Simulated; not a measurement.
ZnGeN₂ (Pna2₁, No. 33), treated with r²SCAN-D4 (PAW).

Numerical settings: plane-wave cutoff 500 eV, 8×6×8 k mesh (along the axes of the cell as run), gaussian smearing 0.02 eV, scalar-relativistic PAW data made under PBE.

Cell (relaxed at this level):

Space group Pna2₁ (No. 33); a = 5.4304 Å, b = 6.4052 Å, c = 5.1727 Å, α = β = γ = 90.00°

```csv
atom,site,symmetry,x,y,z
Zn,4a,1,0.4164,0.1246,0.4995
Ge,4a,1,0.0768,0.1254,0.0002
N,4a,1,0.0976,0.6401,0.3921
N,4a,1,0.0663,0.1103,0.3592
```

### Question
Predict the band gap.

### Answer

- band gap: 2.35 eV (on the SCF k mesh)

Spin–orbit coupling is not included.

Static lattice: no zero-point or thermal effects.

It cost around 11 core-minutes (rough) of CPU time.

The program is a quantum-chemistry and plane-wave code.
